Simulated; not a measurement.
Input:

Input:
```yaml
crystal:
  periodic: [false, false, false]
  atoms:
    - {symbol: C, position_ang: [-0.01998873, 0.18803814, -0.80084035]}
    - {symbol: Si, position_ang: [-0.01999828, 0.12068373, 1.09143006]}
    - {symbol: H, position_ang: [-0.02268697, -0.81559963, -1.22437708]}
    - {symbol: H, position_ang: [-0.89612796, 0.70613090, -1.18092252]}
    - {symbol: H, position_ang: [0.85884423, 0.70170455, -1.18095165]}
    - {symbol: H, position_ang: [-1.23060049, -0.47616900, 1.64203477]}
    - {symbol: H, position_ang: [1.20084066, -0.45506332, 1.64209329]}
basis:
  gaussian:
    orbitals: def2-TZVP
hamiltonian:
  xc: b3lyp
  dispersion: d3bj
magnetization: {spin_polarized: true, initial_magnetization: 1}
relax: {f_tol: 0.002, max_steps: 150}
```

Problem. Which total energy does the run end on?

Solution. -330.61245 Eh (B3LYP-D3(BJ)/def2-TZVP). The basis has 98 functions.

It need not be the lowest isomer of its formula.
